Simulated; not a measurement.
in.yaml

```yaml
crystal:
  periodic: [false, false, false]
  atoms:
    - {symbol: Al, position_ang: [-0.015433, -0.009008, 0.280696]}
    - {symbol: Al, position_ang: [-0.016266, -0.025151, -2.090873]}
    - {symbol: H, position_ang: [0.031698, 0.034159, 1.810177]}
basis:
  gaussian: {orbitals: 6-31G, fitting: {mean_field: def2-universal-jkfit}}
magnetization: {spin_polarized: false, initial_magnetization: 3}
correlation: {active_space: {window: {electrons: 7, orbitals: 7}, fixed_orbitals: true, states: [{multiplicity: 4, weights: [1, 1, 1]}, {multiplicity: 6, weights: [1]}]}}
```

```sh
$ dft run in.yaml --threads 1 --pin off --events-out ev --progress --plain --max-ram 2393MiB
```

The program prints:

```
274 factors; integrals over basis functions are off by at most 8.3e-2 eV
mean field evaluation 1: about -13177.1579 eV, gradient 5.7e0 eV
mean field evaluation 2: about -13177.8014 eV, gradient 2.4e0 eV
mean field evaluation 4: about -13178.0193 eV, gradient 8.9e-1 eV
mean field evaluation 8: about -13178.0735 eV, gradient 2.6e-6 eV
mean field evaluation 16: about -13178.0732 eV, gradient 7.9e-2 eV
mean field -13178.07348028 eV, -484.2852679814 hartree, gradient 2.6e-6 eV, S^2 3.750000; 2 other end points of the search recorded, 0 dependent functions left out
reference -13178.07348028 eV, -484.2852679814 hartree; 15, 12 occupied and 13, 16 virtual orbitals, 274 factors
state -13178.44221235 eV, -484.2988186349 hartree
state -13175.95636359 eV, -484.2074653778 hartree
state -13175.95631993 eV, -484.2074637733 hartree
state -13172.18017703 eV, -484.0686930814 hartree
Total energy: -13175.63376822 eV, -484.1956102169 hartree
```

The total printed last is the weighted mean of the 4 states, 2.808 eV above the lowest of them, and is no single state's energy.

Ran on 1 thread of Arm Neoverse V1, shared host: 0.18 s wall, 0.06 GiB peak host memory.
